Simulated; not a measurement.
A made-up structure of C₃H₃F, singlet:

```csv
atom,x (Å),y (Å),z (Å)
C1,-1.0802,0.9182,-0.9643
C2,-0.3148,0.2878,-0.2903
C3,0.6265,-0.4581,0.5248
F4,0.1309,-1.7030,0.8544
H5,-1.7632,1.4742,-1.5626
H6,1.5670,-0.6002,-0.0163
H7,-0.0494,-2.5949,0.8479
```

It is relaxed with PBE-D4/def2-SVP and then PBE0-D4/def2-TZVP. Atoms count as bonded within 1.22 times the sum of their covalent radii (H–H: 0.88 Å). The end point is not checked to be a true minimum.

Question: Does its bonding change? (A judgement: the text doesn't fix the answer.)

Answer: By the calculation: Yes. Formed: C1–F4, C1–H7; broken: C3–F4, F4–H7.

Where it ends: The first stage lowers the energy by 5.84 eV in 89 steps. It ends as C₃H₃F (C#CCF):
```xyz
7
angstrom
C -1.0014 -0.7097 -0.1532
C 0.3375 -0.1612 -0.0381
C 1.4359 0.3089 0.0619
F -0.9706 -2.0386 -0.5240
H -1.5730 -0.1603 -0.9076
H 2.4133 0.7219 0.1495
H -1.5248 -0.6370 0.8051
```

For scale, one of the runs: PBE0-D4/def2-TZVP relaxation, 142 basis functions, launched by `dft run in.yaml --threads 2 --pin off --events-out ev --progress --plain --max-ram 4352MiB`. Hardware: 2 CPU threads of an Arm Neoverse V2, shared host. Wall time about 12 s.
